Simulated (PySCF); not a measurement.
Gas-phase reaction: 4 C2H3Cl = 2 t-C2H2Cl2 + C4H2 + 6 H

Method: PySCF energies plus ideal-gas RRHO corrections (1 bar). † marks an energy on the PBE0/def2-TZVP geometry and frequencies. Open shells (unrestricted): H (multiplicity 2); the rest are closed-shell singlets. B3LYP is the form with VWN-RPA correlation.

```
level               ΔH°(298 K), kJ
------------------  --------------
B3LYP/def2-TZVP†                 …
PBE0/def2-QZVP†               1659
PBE0/def2-SVP†                   …
r2SCAN/def2-TZVP†             1665
ωB97M-V/def2-TZVP†            1687
```

### Question
Fill in the missing entries.

### Answer

- B3LYP/def2-TZVP†, ΔH°(298 K), kJ: 1686
- PBE0/def2-SVP†, ΔH°(298 K), kJ: 1653
